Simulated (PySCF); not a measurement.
Structure problem from calculated spectra and properties.

Formula: C5H11P.

- 1H NMR: chemical shifts (computed TMS as zero) by class: 3.07 (2 H), 1.95 (2 H), 1.67 (4 H), 1.15 (3 H) ppm [GIAO KT3/pcSseg-1]
- UV, first state: lowest singlet excitation: 5.75 eV (216 nm, f = 0.052) [TDDFT wB97X-D/def2-SVPD]
- Rotational structure: rotational constants A, B, C: 5.118, 1.964, 1.848 GHz [PBE0-D3(BJ)/def2-SVP]
- Polarisability: 84.4 au [wB97X-D/def2-SVPD]
- XPS: P2p3/2 135.7, C1s 290.1 (×2), C1s 290.3, C1s 290.6, C1s 290.6, P1s 2149.2 eV [ΔSCF SCAN, pcX-2 on the ionised atom, pcseg-1 elsewhere, spin-free X2C, 2p3/2 from a spin–orbit splitting computed afterwards within the 2p shell]
- NMR, other nuclei: isotropic shieldings of nuclei other than C and H, by class: 299 (1 P) ppm [GIAO KT3/pcSseg-1]
- 13C NMR: chemical shifts (computed TMS as zero) by class: 31.7 (1 C), 26.5 (1 C), 23.0 (2 C), 13.0 (1 C) ppm [GIAO KT3/pcSseg-1]
- UV, strongest line: among the 10 lowest singlet transitions: S10 at 8.31 eV (149 nm, f = 0.155) [TDDFT wB97X-D/def2-SVPD]
- Dipole: 1.43 D [wB97X-D/def2-SVPD]
- Triplet: lowest triplet excitation (Tamm–Dancoff): 4.73 eV [TDA wB97X-D/def2-SVPD]

Gas-phase values; electronic properties from PySCF, density fitting. Levels stand in brackets. One conformer (not necessarily the lowest) at the PBE0-D3(BJ)/def2-SVP geometry, without solvent, vibrations or thermal averaging. NMR classes are plain means over equivalent atoms (diastereotopic ones count apart unless rotation or inversion swaps them), as if these changed places fast.

Task: Propose a structure and show how it fits.

Result: Numbering: `[CH3:1][CH2:2][P:3]1[CH2:4][CH2:5][CH2:6]1`. 5 carbons fall into 4 classes; from least to most shielded: four-membered-ring carbon [C5] (31.7 ppm), chain sp3 carbon bound to phosphorus [C2] (26.5 ppm), ring sp3 carbon bound to phosphorus [C4/C6] (23.0 ppm, 2 C), methyl carbon [C1] (13.0 ppm). Hydrogen classes from least to most shielded: 2 H on a four-membered-ring carbon, C5 (3.07 ppm, a mean of values up to 0.7 ppm apart in this geometry), 2 H on an sp3 carbon bound to phosphorus, C2 (1.95 ppm, a mean of values up to 0.8 ppm apart in this geometry), 4 H on 2 like atoms (sp3 carbon bound to phosphorus), C4/C6 (1.67 ppm, a mean of values up to 0.9 ppm apart in this geometry), 3 H on a methyl carbon, C1 (1.15 ppm, a mean of values up to 0.5 ppm apart in this geometry). The other shieldings belong to: 299 ppm, phosphine phosphorus [P3]. The core levels belong to: P2p3/2 135.7 eV, phosphine phosphorus [P3]; C1s 290.1 eV, sp3 carbon bound to phosphorus [C4/C6]; C1s 290.3 eV, sp3 carbon bound to phosphorus [C2]; C1s 290.6 eV, methyl carbon [C1]; C1s 290.6 eV, four-membered-ring carbon [C5]; P1s 2149.2 eV, phosphine phosphorus [P3]. One atom of each topological class was ionised and stands for its class. The optimised geometry has point group C1 and is an asymmetric top. Structure: `CCP1CCC1`. Computed isomers that give other values at the same levels: `C=CCPCC` (core binding energies: P2p3/2 135.9, C1s 290.0, C1s 290.5, C1s 290.5, C1s 290.5, C1s 290.7, P1s 2149.5 eV); `CCCP1CC1` (rotational constant A: 5.479 GHz; this holds for the one conformer computed); `CCPC1CC1` (core binding energies: P2p3/2 135.9, C1s 290.3, C1s 290.4, C1s 290.6 (×2), C1s 290.6, P1s 2149.5 eV). The assignments are read from this structure; whether some other isomer fits the data as well wasn't checked.

Shape of the structure used: `[CH3:1][CH2:2][P:3]1[CH2:4][CH2:5][CH2:6]1`: C1–C2–P3–C4 161°.

Timing: 7 timed runs behind this (inputs of 17 atoms) took 23 to 79 s of wall time each (median 61 s), on one thread of various AMD EPYC, Arm Neoverse and Intel Xeon processors. For example: KT3/pcSseg-1 NMR shielding, 23 s; TDDFT wB97X-D/def2-SVPD, 64 s; PBE0-D3(BJ)/def2-SVP geometry optimisation (2 runs), 58 to 79 s each. The times give a sense of scale, and aren't a controlled comparison. The hosts were shared, so the times are rough.
